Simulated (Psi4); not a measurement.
**BNH2O (SMILES BN=O) at MP2/pcseg-1 (density fitting, density fitting for correlation, sweep point 6)**

What is the vertical ionisation energy of BNH2O at MP2/pcseg-1 (density fitting, density fitting for correlation, sweep point 6)? The job is set up through a Python script.

Program for the calculation: Psi4 1.11.

**1. Starting point**

The species is BNH2O (5 atoms), meant as a singlet with charge 0. SMILES: `BN=O`. Geometry: relaxed at GFN2-xTB.

Bond lengths: B1–N2 1.295 Å, N2–O3 1.192 Å, B1–H4 1.165 Å, B1–H5 1.166 Å. Angles: B1–N2–O3 179.9°, N2–B1–H4 118.8°, N2–B1–H5 118.8°, H4–B1–H5 122.4°.

**2. A single-point energy at MP2/pcseg-1 (density fitting, density fitting for correlation, sweep point 6)**

The input, run.py:

```python
import psi4

psi4.set_memory(1600000000)
psi4.set_num_threads(1)
psi4.set_output_file('bh2no.out', False)

mol = psi4.geometry("""
0 1
B     -0.303260     0.384710    -0.206480
N      0.435210    -0.552070     0.296940
O      1.113730    -1.415380     0.760240
H     -1.158940     0.091910    -0.941520
H     -0.086740     1.490830     0.090820
symmetry c1
""")

psi4.set_options({
    'basis': 'pcseg-1',
    'puream': True,
    'scf_type': 'df',
    'num_frozen_docc': 3,
})

E = psi4.energy('mp2', molecule=mol)
print(f'total energy {E:.8f} hartree = {E * 27.211386:.5f} eV')
for k, v in sorted(psi4.core.scalar_variables().items()):
    print(f'{k:45s} {v:18.10f}')
```

On the command line:

```bash
python run.py
```

bh2no.out:

```text
Psi4 1.11 release

   => Loading Basis Set <=

    Name: PCSEG-1
    Role: ORBITAL
    Keyword: BASIS

         ---------------------------------------------------------
                                   SCF
                              RHF Reference
                        1 Threads,   1525 MiB Core
         ---------------------------------------------------------

  ==> Geometry <==

    Molecular point group: c1
    Full point group: C1

    Geometry (in Angstrom), charge = 0, multiplicity = 1:

       Center              X                  Y                   Z               Mass
    ------------   -----------------  -----------------  -----------------  -----------------
         B           -0.752187545389     0.955081112578    -0.513002225554    11.009305360000
         N           -0.013717545389     0.018301112578    -0.009582225554    14.003074004430
         O            0.664802454611    -0.845008887422     0.453717774446    15.994914619570
         H           -1.607867545389     0.662281112578    -1.248042225554     1.007825032230
         H           -0.535667545389     2.061201112578    -0.215702225554     1.007825032230

  Running in c1 symmetry.

  Rotational constants: A =      8.01794  B =      0.35052  C =      0.33584 [cm^-1]
  Rotational constants: A = 240371.76831  B =  10508.39335  C =  10068.23847 [MHz]
  Nuclear repulsion =   58.612788367927152

  Charge       = 0
  Multiplicity = 1
  Electrons    = 22
  Nalpha       = 11
  Nbeta        = 11

  ==> Algorithm <==

  SCF Algorithm Type is DF.
  DIIS enabled.
  MOM disabled.
  Fractional occupation disabled.
  Guess Type is SAD.
  Energy threshold   = 1.00e-08
  Density threshold  = 1.00e-08
  Integral threshold = 1.00e-12

  ==> Primary Basis <==

  Basis Set: PCSEG-1
    Blend: PCSEG-1
    Number of shells: 24
    Number of basis functions: 52
    Number of Cartesian functions: 55
    Spherical Harmonics?: true
    Max angular momentum: 2

   => Loading Basis Set <=

    Name: (PCSEG-1 AUX)
    Role: JKFIT
    Keyword: DF_BASIS_SCF

  ==> Integral Setup <==

  DFHelper Memory: AOs need 0.006 GiB; user supplied 1.118 GiB.
  SCF_SUBTYPE=INCORE selected. In-core MEM_DF algorithm will be used.
  Using in-core AOs.

  ==> MemDFJK: Density-Fitted J/K Matrices <==

    J tasked:                   Yes
    K tasked:                   Yes
    wK tasked:                   No
    Memory [MiB]:              1144
    Algorithm:                 Core
    Schwarz Cutoff:           1E-12
    Mask sparsity (%):       0.5178
    Fitting Condition:        1E-10

   => Auxiliary Basis Set <=

  Basis Set: (PCSEG-1 AUX)
    Blend: DEF2-UNIVERSAL-JKFIT
    Number of shells: 87
    Number of basis functions: 265
    Number of Cartesian functions: 315
    Spherical Harmonics?: true
    Max angular momentum: 4

  Minimum eigenvalue in the overlap matrix is 9.9038569731E-03.
  Reciprocal condition number of the overlap matrix is 2.2611341432E-03.
    Using symmetric orthogonalization.

  ==> Pre-Iterations <==

  SCF Guess: Superposition of Atomic Densities via on-the-fly atomic UHF (no occupation information).

   -------------------------
    Irrep   Nso     Nmo
   -------------------------
     A         52      52
   -------------------------
    Total      52      52
   -------------------------

  ==> Iterations <==

                           Total Energy        Delta E     RMS |[F,P]|

   @DF-RHF iter SAD:  -154.20500287187241   -1.54205e+02   0.00000e+00
   @DF-RHF iter   1:  -154.94699827138157   -7.41995e-01   5.16740e-03 ADIIS/DIIS
   @DF-RHF iter   2:  -154.99374217946678   -4.67439e-02   2.01427e-03 ADIIS/DIIS
   @DF-RHF iter   3:  -155.00173665675027   -7.99448e-03   8.92460e-04 ADIIS/DIIS
   @DF-RHF iter   4:  -155.00440651387794   -2.66986e-03   4.32924e-04 ADIIS/DIIS
   @DF-RHF iter   5:  -155.00511354777564   -7.07034e-04   1.64326e-04 ADIIS/DIIS
   @DF-RHF iter   6:  -155.00518946681916   -7.59190e-05   7.64487e-05 DIIS
   @DF-RHF iter   7:  -155.00520767147324   -1.82047e-05   2.01768e-05 DIIS
   @DF-RHF iter   8:  -155.00520896575267   -1.29428e-06   5.92967e-06 DIIS
   @DF-RHF iter   9:  -155.00520909673324   -1.30981e-07   1.92425e-06 DIIS
   @DF-RHF iter  10:  -155.00520911228918   -1.55559e-08   4.77048e-07 DIIS
   @DF-RHF iter  11:  -155.00520911302559   -7.36406e-10   4.31648e-08 DIIS
   @DF-RHF iter  12:  -155.00520911303329   -7.70228e-12   6.03985e-09 DIIS
  Energy and wave function converged.

  ==> Post-Iterations <==

    Orbital Energies [Eh]
    ---------------------

    Doubly Occupied:

       1A    -20.659538     2A    -15.716061     3A     -7.611722
       4A     -1.562183     5A     -1.088682     6A     -0.787329
       7A     -0.714493     8A     -0.658364     9A     -0.622918
      10A     -0.508212    11A     -0.407446

    Virtual:

      12A      0.052315    13A      0.128407    14A      0.197676
      15A      0.240523    16A      0.296541    17A      0.354758
      18A      0.376054    19A      0.471048    20A      0.478284
      21A      0.833207    22A      0.854843    23A      0.895790
      24A      0.903584    25A      0.911092    26A      1.056252
      27A      1.111005    28A      1.162322    29A      1.189312
      30A      1.428648    31A      1.506456    32A      1.617261
      33A      1.795856    34A      1.852746    35A      2.004327
      36A      2.038251    37A      2.063983    38A      2.127367
      39A      2.257950    40A      2.335078    41A      2.479552
      42A      2.516526    43A      2.577101    44A      2.579602
      45A      2.678507    46A      2.788886    47A      3.278194
      48A      3.310350    49A      3.406803    50A      3.488638
      51A      3.741450    52A      3.877604

    Final Occupation by Irrep:
              A
    DOCC [    11 ]
    NA   [    11 ]
    NB   [    11 ]

  @DF-RHF Final Energy:  -155.00520911303329

   => Energetics <=

    Nuclear Repulsion Energy =             58.6127883679271520
    One-Electron Energy =                -326.5620999975589029
    Two-Electron Energy =                 112.9441025165984911
    Total Energy =                       -155.0052091130332883

Computation Completed

Properties will be evaluated at   0.000000,   0.000000,   0.000000 [a0]

Properties computed using the SCF density matrix

 Multipole Moments:

 ------------------------------------------------------------------------------------
     Multipole            Electronic (a.u.)      Nuclear  (a.u.)        Total (a.u.)
 ------------------------------------------------------------------------------------

 L = 1.  Multiply by 2.5417464519 to convert [e a0] to [Debye]
 Dipole X            :          1.0173738           -1.2889368           -0.2715630
 Dipole Y            :         -1.2936459            1.6382498            0.3446039
 Dipole Z            :          0.6959308           -0.8807805           -0.1848497
 Magnitude           :                                                    0.4760963

 ------------------------------------------------------------------------------------

	total time  =          1 seconds =       0.02 minutes

  //>>>>>>>>>>>>>>>>>>>>>>>>>>>>>>>>>>>//
  //               DFMP2               //
  //<<<<<<<<<<<<<<<<<<<<<<<<<<<<<<<<<<<//

   => Loading Basis Set <=

    Name: (PCSEG-1 AUX)
    Role: RIFIT
    Keyword: DF_BASIS_MP2

	 --------------------------------------------------------
	                          DF-MP2
	      2nd-Order Density-Fitted Moller-Plesset Theory
	              RMP2 Wavefunction,   1 Threads

	 --------------------------------------------------------

   => Auxiliary Basis Set <=

  Basis Set: (PCSEG-1 AUX)
    Blend: DEF2-SVP-RI
    Number of shells: 60
    Number of basis functions: 172
    Number of Cartesian functions: 195
    Spherical Harmonics?: true
    Max angular momentum: 3

	 --------------------------------------------------------
	                 NBF =    52, NAUX =   172
	 --------------------------------------------------------
	   CLASS    FOCC     OCC    AOCC    AVIR     VIR    FVIR
	   PAIRS       3      11       8      41      41       0
	 --------------------------------------------------------

	-----------------------------------------------------------
	 ==================> DF-MP2 Energies <====================
	-----------------------------------------------------------
	 Reference Energy          =    -155.0052091130332883 [Eh]
	 Singles Energy            =      -0.0000000000000000 [Eh]
	 Same-Spin Energy          =      -0.1120949393547944 [Eh]
	 Opposite-Spin Energy      =      -0.3263160622897450 [Eh]
	 Correlation Energy        =      -0.4384110016445394 [Eh]
	 Total Energy              =    -155.4436201146778274 [Eh]
	-----------------------------------------------------------
	 ================> DF-SCS-MP2 Energies <==================
	-----------------------------------------------------------
	 SCS Same-Spin Scale       =       0.3333333333333333 [-]
	 SCS Opposite-Spin Scale   =       1.2000000000000000 [-]
	 SCS Same-Spin Energy      =      -0.0373649797849315 [Eh]
	 SCS Opposite-Spin Energy  =      -0.3915792747476940 [Eh]
	 SCS Correlation Energy    =      -0.4289442545326255 [Eh]
	 SCS Total Energy          =    -155.4341533675659264 [Eh]
	-----------------------------------------------------------

	total time  =          0 seconds =       0.00 minutes
```

The script printed:

```text
total energy -155.44362011 hartree = -4229.83635 eV
CURRENT CORRELATION ENERGY                         -0.4384110016
CURRENT ENERGY                                   -155.4436201147
CURRENT REFERENCE ENERGY                         -155.0052091130
CUSTOM SCS-MP2 CORRELATION ENERGY                  -0.4289442545
CUSTOM SCS-MP2 TOTAL ENERGY                      -155.4341533676
DD SOLVATION ENERGY                                 0.0000000000
HF KINETIC ENERGY                                 155.3745401363
HF POTENTIAL ENERGY                              -310.3797492494
HF TOTAL ENERGY                                  -155.0052091130
HF VIRIAL RATIO                                     1.9976229630
MP2 CORRELATION ENERGY                             -0.4384110016
MP2 DOUBLES ENERGY                                 -0.4384110016
MP2 OPPOSITE-SPIN CORRELATION ENERGY               -0.3263160623
MP2 SAME-SPIN CORRELATION ENERGY                   -0.1120949394
MP2 SINGLES ENERGY                                 -0.0000000000
MP2 TOTAL ENERGY                                 -155.4436201147
NUCLEAR REPULSION ENERGY                           58.6127883679
ONE-ELECTRON ENERGY                              -326.5620999976
PCM POLARIZATION ENERGY                             0.0000000000
PE ENERGY                                           0.0000000000
SCF ITERATION ENERGY                             -155.0052091130
SCF ITERATIONS                                     12.0000000000
SCF TOTAL ENERGY                                 -155.0052091130
SCS-MP2 CORRELATION ENERGY                         -0.4289442545
SCS-MP2 TOTAL ENERGY                             -155.4341533676
TWO-ELECTRON ENERGY                               112.9441025166
```

It took 2.2 s on 1 thread of Intel Xeon Platinum 8259CL at 2.50GHz (Skylake/Cascade Lake), shared host; peak memory 0.19 GiB.

[end of part 1 of 2]
